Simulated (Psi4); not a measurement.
Psi4 was given this input:
```
memory 2 GB

molecule mol {
2 2
  C    -0.879281    0.003510    0.015641
  O    -0.818830   -1.011327    0.656700
  O     0.170849    0.700151   -0.446594
  H    -1.802591    0.513737   -0.288524
  C     1.414846    0.280287   -0.206134
  H     1.577655   -0.618866    0.359629
  H     2.195402    0.891757   -0.608989
}

set basis pcseg-1
set reference uks

energy('blyp')
print_variables()
```

Question: Predict the nuclear repulsion energy from BLYP/pcseg-1 (Psi4).

Answer: 115.3044 Eh

Question: What is the computed <S^2> (BLYP/pcseg-1)?

Answer: 0.755

Question: Estimate the total energy that BLYP/pcseg-1 returns for this input.

Answer: -6186.3900 eV

These values belong to the state on which the SCF converged, which isn't shown to be the lowest.

Question: Roughly what does it cost on one core?

Answer: about 13 core-seconds (a rough figure).
